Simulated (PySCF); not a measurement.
These 3 structures share the formula C10H9N. The calculation used PBE0-D3(BJ)/def2-SVP geometry optimisation, gas phase in PySCF. Energies are electronic, without zero-point or thermal terms, for one conformer each. No frequencies were run at this level. Point groups hold within 0.08 Å.

**Question.** Rank from lowest to highest electronic energy at this level (kJ/mol).
A. 8-methylisoquinoline, `n1cc2c(C)cccc2cc1`
B. `[N:1]#[C:2]/[CH:3]=[CH:4]\[C@:5]12[CH:6]=[CH:7][C@H:8]([CH:9]=[CH:10]1)[CH2:11]2` with C3–C4–C5–C6 64°
C. `[cH:1]1[cH:2][cH:3][c:4](-[n:5]2[cH:6][cH:7][cH:8][cH:9]2)[cH:10][cH:11]1` with C3–C4–N5–C6 145° (N-phenylpyrrole)

**Answer.** A (0.0), C (50.6), B (345.5).

As drawn, the lowest has an aromatic ring, which the highest lacks; the highest has a C≡N group, a C=C bond outside aromatic rings and a quaternary carbon, which the lowest lacks.

```csv
SMILES,E (Eh),E rel (kJ/mol),dipole (D),point group,"A, B, C (MHz)"
Cc1cccc2ccncc12,-440.43059,0.0,2.39,Cs,"1916, 1140, 717.8"
c1ccc(-n2cccc2)cc1,-440.41134,50.6,1.55,C2,"3521, 705.4, 605.2"
N#C/C=C\[C@]12C=C[C@H](C=C1)C2,-440.29901,345.5,3.77,Cs,"2316, 873.2, 819.0"
```

Run times: 3 timed runs behind this (PBE0-D3(BJ)/def2-SVP geometry optimisation; inputs of 20 atoms) took 55 s to 2.1 min of wall time each, on 1 to 2 threads of AMD EPYC 9R45 or Intel Xeon Platinum 8488C. The hosts were shared with other jobs.
